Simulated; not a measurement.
Born–Oppenheimer molecular dynamics of H$_{8}$NPSi (11 atoms, charge 0, multiplicity 1). It starts at the highest image of a converged band. Of that band: Neighbouring images differ by up to 2.1 eV, so the band resolves the path poorly. A vibrational analysis at the climbing image gives one clearly imaginary mode, 228i cm⁻¹: a first-order saddle point.

Method: RHF/def2-SVP.

```yaml
ensemble: NVE (velocity Verlet)
time_step: 0.5 fs
steps_asked: 200
starting_velocities_drawn_for: 100 K
seed: 5884
```

Frames 0.5 fs apart, positions in Å.

Velocities at 0 fs (Å/ps):

```
Si -0.42 2.20 -1.95
N 0.28 2.23 1.16
H -2.14 -16.71 -8.26
H -9.54 0.11 -2.74
H -2.18 -12.50 5.77
H -2.26 -8.12 21.28
H -9.57 -5.19 9.50
P 0.36 -1.83 0.35
H 9.59 -1.36 -6.95
H -0.14 2.81 7.42
H 13.14 4.97 1.40
```

```xyz
11
Properties=species:S:1:pos:R:3 time_fs=0 energy_less_start_eV=0.000 T=100
Si -0.046 -0.035 0.147
N 0.106 -0.066 2.031
H -0.782 -0.134 2.508
H 0.610 0.726 2.408
H 1.231 0.260 -0.498
H -0.839 1.234 0.097
H -0.935 -1.087 -0.343
P 1.633 -2.644 0.960
H 0.764 -3.336 0.079
H 2.546 -2.229 -0.042
H 0.656 -0.940 2.154
11
Properties=species:S:1:pos:R:3 time_fs=0.5 energy_less_start_eV=0.002 T=99
Si -0.047 -0.034 0.146
N 0.107 -0.064 2.032
H -0.784 -0.142 2.504
H 0.605 0.726 2.407
H 1.230 0.253 -0.495
H -0.840 1.230 0.108
H -0.940 -1.089 -0.338
P 1.633 -2.645 0.961
H 0.769 -3.337 0.075
H 2.546 -2.228 -0.038
H 0.663 -0.937 2.155
11
Properties=species:S:1:pos:R:3 time_fs=1 energy_less_start_eV=0.006 T=95
Si -0.047 -0.033 0.146
N 0.107 -0.063 2.032
H -0.785 -0.151 2.500
H 0.601 0.727 2.406
H 1.229 0.247 -0.492
H -0.841 1.226 0.118
H -0.944 -1.092 -0.333
P 1.633 -2.646 0.961
H 0.774 -3.338 0.072
H 2.546 -2.226 -0.035
H 0.669 -0.934 2.156
11
Properties=species:S:1:pos:R:3 time_fs=1.5 energy_less_start_eV=0.012 T=90
Si -0.047 -0.032 0.145
N 0.107 -0.062 2.033
H -0.786 -0.159 2.496
H 0.596 0.728 2.405
H 1.229 0.241 -0.490
H -0.842 1.222 0.129
H -0.949 -1.094 -0.329
P 1.634 -2.647 0.961
H 0.778 -3.338 0.068
H 2.546 -2.225 -0.031
H 0.675 -0.931 2.156
11
Properties=species:S:1:pos:R:3 time_fs=2 energy_less_start_eV=0.019 T=84
Si -0.047 -0.031 0.144
N 0.107 -0.061 2.033
H -0.787 -0.167 2.492
H 0.592 0.730 2.405
H 1.228 0.235 -0.487
H -0.844 1.219 0.139
H -0.953 -1.096 -0.324
P 1.634 -2.648 0.961
H 0.783 -3.339 0.065
H 2.547 -2.223 -0.028
H 0.681 -0.928 2.156
11
Properties=species:S:1:pos:R:3 time_fs=2.5 energy_less_start_eV=0.026 T=78
Si -0.048 -0.030 0.143
N 0.107 -0.061 2.034
H -0.788 -0.175 2.489
H 0.589 0.733 2.405
H 1.228 0.230 -0.486
H -0.845 1.216 0.148
H -0.957 -1.097 -0.319
P 1.634 -2.649 0.961
H 0.787 -3.340 0.061
H 2.547 -2.221 -0.025
H 0.686 -0.924 2.157
11
Properties=species:S:1:pos:R:3 time_fs=3 energy_less_start_eV=0.031 T=73
Si -0.048 -0.029 0.142
N 0.107 -0.060 2.034
H -0.789 -0.182 2.486
H 0.585 0.738 2.406
H 1.229 0.225 -0.484
H -0.847 1.215 0.158
H -0.960 -1.098 -0.314
P 1.634 -2.650 0.962
H 0.792 -3.341 0.058
H 2.548 -2.220 -0.022
H 0.691 -0.920 2.157
11
Properties=species:S:1:pos:R:3 time_fs=3.5 energy_less_start_eV=0.036 T=70
Si -0.048 -0.028 0.141
N 0.108 -0.060 2.034
H -0.789 -0.190 2.483
H 0.582 0.743 2.408
H 1.230 0.220 -0.483
H -0.849 1.214 0.166
H -0.963 -1.098 -0.309
P 1.634 -2.651 0.962
H 0.796 -3.342 0.054
H 2.550 -2.218 -0.019
H 0.695 -0.916 2.157
11
Properties=species:S:1:pos:R:3 time_fs=4 energy_less_start_eV=0.039 T=66
Si -0.049 -0.027 0.140
N 0.108 -0.059 2.035
H -0.790 -0.196 2.480
H 0.578 0.749 2.410
H 1.232 0.215 -0.483
H -0.852 1.214 0.174
H -0.965 -1.098 -0.304
P 1.634 -2.652 0.962
H 0.800 -3.343 0.051
H 2.552 -2.215 -0.017
H 0.699 -0.911 2.156
11
Properties=species:S:1:pos:R:3 time_fs=4.5 energy_less_start_eV=0.043 T=63
Si -0.049 -0.026 0.140
N 0.108 -0.059 2.035
H -0.790 -0.203 2.478
H 0.575 0.756 2.413
H 1.235 0.212 -0.483
H -0.854 1.214 0.181
H -0.966 -1.097 -0.299
P 1.635 -2.653 0.962
H 0.803 -3.344 0.047
H 2.554 -2.213 -0.015
H 0.702 -0.906 2.156
11
Properties=species:S:1:pos:R:3 time_fs=5 energy_less_start_eV=0.046 T=61
Si -0.050 -0.026 0.139
N 0.109 -0.059 2.035
H -0.790 -0.209 2.475
H 0.570 0.762 2.416
H 1.237 0.208 -0.484
H -0.857 1.216 0.188
H -0.967 -1.095 -0.294
P 1.635 -2.654 0.962
H 0.807 -3.345 0.043
H 2.556 -2.211 -0.013
H 0.705 -0.901 2.156
11
Properties=species:S:1:pos:R:3 time_fs=5.5 energy_less_start_eV=0.049 T=58
Si -0.050 -0.025 0.138
N 0.109 -0.059 2.035
H -0.790 -0.215 2.474
H 0.565 0.768 2.419
H 1.240 0.205 -0.486
H -0.859 1.218 0.193
H -0.968 -1.093 -0.290
P 1.635 -2.655 0.963
H 0.810 -3.345 0.040
H 2.559 -2.208 -0.012
H 0.707 -0.896 2.155
```

Of the whole run (100 fs, mean temperature of the second half 597 K): The conserved energy stayed within 1.5 meV per atom of its start (net change 0.16 meV per atom), so the integration is sound. The kinetic energy rose, since the run started high on the potential surface and went downhill. It ends in pieces (H + H2P + H5NSi), so much of that is their flight and rotation, not heat. A run of 0.1 ps of so small a system gives no equilibrium averages. The orbitals stay closed-shell, which can raise the energy where a bond breaks towards radicals; this wasn't checked here.

Time of the run: 4.4 min on 1 thread of Arm Neoverse V2, with other jobs on the host, peak memory 0.15 GiB.
